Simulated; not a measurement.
in.yaml

```yaml
crystal:
  periodic: [false, false, false]
  atoms:
    - {symbol: P, position_ang: [0.000000, 0.037619, 1.017124]}
    - {symbol: S, position_ang: [0.000000, -0.074487, -0.938131]}
    - {symbol: H, position_ang: [0.000000, 1.213601, -1.411786]}
basis:
  gaussian: {orbitals: 6-31G}
magnetization: {spin_polarized: true, initial_magnetization: 0}
correlation: {method: ccsdt, electrons: all}
scf: {lower_state_search: light}
```

```sh
$ dft run in.yaml --threads 1 --pin off --events-out ev --progress --plain --max-ram 2393MiB
```

Output:

```
554 factors; integrals over basis functions are off by at most 1.1e-7 eV
mean field evaluation 1: about -20099.8408 eV, gradient 7.0e0 eV
mean field evaluation 2: about -20099.8449 eV, gradient 7.0e0 eV
mean field evaluation 4: about -20100.3693 eV, gradient 9.3e-1 eV
mean field evaluation 8: about -20100.3857 eV, gradient 1.2e-2 eV
mean field evaluation 16: about -20100.8330 eV, gradient 1.7e-2 eV
mean field evaluation 32: about -20100.3857 eV, gradient 1.2e-4 eV
mean field evaluation 64: about -20100.7165 eV, gradient 1.1e-6 eV
mean field evaluation 96: about -20100.6462 eV, gradient 2.4e0 eV
mean field evaluation 128: about -20100.8328 eV, gradient 2.9e-3 eV
mean field evaluation 160: about -20100.7517 eV, gradient 3.0e-1 eV
...
cycle  19  -3.34267654 eV  change    6.2e-4 eV  update   3.1e-4
cycle  20  -3.34289888 eV  change   -2.2e-4 eV  update   1.1e-4
cycle  21  -3.34284245 eV  change    5.6e-5 eV  update   4.8e-5
cycle  22  -3.34282268 eV  change    2.0e-5 eV  update   2.4e-5
cycle  23  -3.34283855 eV  change   -1.6e-5 eV  update   1.3e-5
cycle  24  -3.34284367 eV  change   -5.1e-6 eV  update   7.8e-6
cycle  25  -3.34284429 eV  change   -6.2e-7 eV  update   2.1e-6
cycle  26  -3.34284590 eV  change   -1.6e-6 eV  update   1.4e-6
cycle  27  -3.34284617 eV  change   -2.7e-7 eV  update   7.5e-7
cycle  28  -3.34284562 eV  change    5.4e-7 eV  update   4.0e-7
another start ended 0.265 eV higher
WARN: the results are in doubt because among natural orbitals full CI differs from the method by +0.419 eV
Total energy: -20104.17566335 eV, -738.8148285286 hartree
In doubt: among natural orbitals full CI differs from the method by +0.419 eV
```

Ran on 1 thread of Intel Xeon 6975P-C, shared host: 48 s wall, 0.33 GiB peak host memory.
